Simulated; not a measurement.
**Nudged elastic band run: F2H2Si**

Input file:

```yaml
crystal:
  periodic: [false, false, false]
  atoms:
    - { symbol: Si, position_ang: [0.908592, 0.381174, -1.071023] }
    - { symbol: F, position_ang: [0.981952, 1.3892, 0.17287] }
    - { symbol: F, position_ang: [1.532657, -0.939391, -0.413169] }
    - { symbol: H, position_ang: [-1.871243, -0.621267, 0.387204] }
    - { symbol: H, position_ang: [-1.551859, -0.209714, 0.924018] }
basis:
  gaussian: { orbitals: def2-TZVP }
hamiltonian:
  xc: pbe0
  dispersion: d4
neb:
  order_check: false
  images: 7
  f_tol: 0.05
  max_iterations: 60
  final_atoms:
    - { symbol: Si, position_ang: [-0.04966609, -0.01257892, 0.0154285] }
    - { symbol: F, position_ang: [0.53064704, 1.45366001, -0.14601615] }
    - { symbol: F, position_ang: [1.09598679, -1.04184836, -0.35976343] }
    - { symbol: H, position_ang: [-1.16069785, -0.18258459, -0.93830497] }
    - { symbol: H, position_ang: [-0.4161709, -0.21664613, 1.42855605] }
  initial_path:
    images:
      - { positions_ang: [[0.908592, 0.381174, -1.071023], [0.981952, 1.3892, 0.17287], [1.532657, -0.939391, -0.413169], [-1.871243, -0.621267, 0.387204], [-1.551859, -0.209714, 0.924018]] }
      - { positions_ang: [[0.72315395, 0.32878652, -0.9945501], [0.89088258, 1.37781735, 0.19779885], [1.42337626, -0.95811945, -0.34750186], [-1.70005787, -0.52611225, 0.2659607], [-1.33725592, -0.22237018, 0.87819241]] }
      - { positions_ang: [[0.53771591, 0.27639905, -0.9180772], [0.79981316, 1.36643471, 0.2227277], [1.31409552, -0.9768479, -0.28183472], [-1.52887274, -0.4309575, 0.14471739], [-1.12265284, -0.23502636, 0.83236683]] }
      - { positions_ang: [[0.35227786, 0.22401157, -0.84160429], [0.70874374, 1.35505206, 0.24765655], [1.20481478, -0.99557635, -0.21616758], [-1.35768761, -0.33580275, 0.02347409], [-0.90804976, -0.24768253, 0.78654124]] }
      - { positions_ang: [[0.16683981, 0.17162409, -0.76513139], [0.61767432, 1.34366942, 0.2725854], [1.09553403, -1.0143048, -0.15050045], [-1.18650248, -0.240648, -0.09776921], [-0.69344668, -0.26033871, 0.74071565]] }
      - { positions_ang: [[0.11271334, 0.12557334, -0.56999142], [0.5959175, 1.37116706, 0.16793501], [1.09564722, -1.02119069, -0.20281619], [-1.18005132, -0.22613215, -0.30790315], [-0.62412773, -0.24941557, 0.91267575]] }
      - { positions_ang: [[0.05858686, 0.07952259, -0.37485145], [0.57416068, 1.39866471, 0.06328463], [1.09576041, -1.02807658, -0.25513194], [-1.17360016, -0.2116163, -0.51803709], [-0.55480879, -0.23849242, 1.08463585]] }
      - { positions_ang: [[0.00446038, 0.03347183, -0.17971147], [0.55240386, 1.42616236, -0.04136576], [1.0958736, -1.03496247, -0.30744769], [-1.16714901, -0.19710045, -0.72817103], [-0.48548985, -0.22756928, 1.25659595]] }
      - { positions_ang: [[-0.04966609, -0.01257892, 0.0154285], [0.53064704, 1.45366001, -0.14601615], [1.09598679, -1.04184836, -0.35976343], [-1.16069785, -0.18258459, -0.93830497], [-0.4161709, -0.21664613, 1.42855605]] }
```

Launched with:

```bash
$ dft run input.yaml --threads 2 --pin off --max-ram 3072MiB --backend cpu --events-out ev --progress --plain --runs-dir out
```

Output, in part (warnings, iteration lines, the closing report on the highest movable image, with atoms numbered from 0):

```
NEB end point (image 0): max|allowed force component| = 2.548e-2 eV/Å (the criterion of neb.relax_end_points is 1.000e-2)
NEB end point (image 8): max|allowed force component| = 2.340e-2 eV/Å (the criterion of neb.relax_end_points is 1.000e-2)
NEB iter   1: max|band force component| = 5.544e0 eV/Å  barrier→ = 2.6266 eV  barrier← = 4.3196 eV  Δτ_max = 0.1979 Å  (210 SCF iters)
NEB iter   2: max|band force component| = 2.126e0 eV/Å  barrier→ = 1.9741 eV  barrier← = 3.6671 eV  Δτ_max = 0.1968 Å  (217 SCF iters)
NEB iter   3: max|band force component| = 2.216e0 eV/Å  barrier→ = 1.9773 eV  barrier← = 3.6704 eV  Δτ_max = 0.1051 Å  (201 SCF iters)
NEB iter   4: max|band force component| = 1.909e0 eV/Å  barrier→ = 2.0010 eV  barrier← = 3.6941 eV  Δτ_max = 0.1002 Å  (197 SCF iters)
NEB iter   5: max|band force component| = 5.675e-1 eV/Å  barrier→ = 1.9057 eV  barrier← = 3.5988 eV  Δτ_max = 0.1397 Å  (195 SCF iters)
NEB iter   6: max|band force component| = 1.343e0 eV/Å  barrier→ = 1.9136 eV  barrier← = 3.6067 eV  CI = image 5  Δτ_max = 0.1986 Å  (199 SCF iters)
NEB iter   7: max|band force component| = 1.213e1 eV/Å  barrier→ = 1.9967 eV  barrier← = 3.6898 eV  CI = image 5  Δτ_max = 0.1005 Å  (200 SCF iters)
NEB iter   8: max|band force component| = 4.541e-1 eV/Å  barrier→ = 1.9972 eV  barrier← = 3.6903 eV  CI = image 5  Δτ_max = 0.0574 Å  (192 SCF iters)
NEB iter   9: max|band force component| = 2.188e-1 eV/Å  barrier→ = 1.9969 eV  barrier← = 3.6900 eV  CI = image 5  Δτ_max = 0.0264 Å  (179 SCF iters)
NEB iter  10: max|band force component| = 5.107e-2 eV/Å  barrier→ = 1.9968 eV  barrier← = 3.6899 eV  CI = image 5  Δτ_max = 0.0144 Å  (156 SCF iters)
NEB iter  11: max|band force component| = 2.315e-2 eV/Å  barrier→ = 1.9968 eV  barrier← = 3.6899 eV  CI = image 5  Δτ_max = 0.0000 Å  (325 SCF iters)
Total energy: -13337.85659453 eV, -490.1571891249 hartree
Atom 0 at     0.144728     0.103934    -0.491272 Å, force    -0.003486    -0.002666     0.000115 eV/Å
Atom 1 at     0.721854     1.464380     0.095739 Å, force     0.002194     0.000090     0.000137 eV/Å
Atom 2 at     1.245163    -1.023473    -0.275412 Å, force     0.002349     0.001767    -0.000469 eV/Å
Atom 3 at    -1.277363    -0.233370    -0.238479 Å, force     0.000322     0.000913    -0.001347 eV/Å
Atom 4 at    -0.834284    -0.311469     0.909324 Å, force    -0.001379    -0.000104     0.001565 eV/Å
Dipole moment:    -0.257119    -0.034126    -0.133009 e Å
```

It converged. Neighbouring images differ by up to 1.6 eV, so the band resolves the path poorly. A vibrational analysis at the climbing image gives one clearly imaginary mode, 1520i cm⁻¹: a first-order saddle point. The orbitals stay closed-shell, which can raise the energy where a bond breaks towards radicals; this wasn't checked here.

Final band (atoms are numbered from 1 in the order of the input):

```
image  path coordinate (Å)  energy (kcal/mol)  H4–H5 (Å)  Si1–H4 (Å)  Si1–H5 (Å)
    0                 0.00                0.0       0.75        3.30        3.22
    1                 0.39                0.1       0.75        3.10        3.09
    2                 0.79                0.6       0.75        2.69        2.77
    3                 1.18                2.9       0.75        2.21        2.42
    4                 1.57               18.1       0.87        1.73        2.01
    5                 1.97               46.0       1.23        1.48        1.76
    6                 2.38                8.5       1.60        1.44        1.51
    7                 2.79              -29.2       2.06        1.46        1.45
    8                 3.20              -39.0       2.48        1.47        1.47
```

Time of the run: 95 s on 2 threads of Arm Neoverse V1 (shared host), peak memory 0.18 GiB.
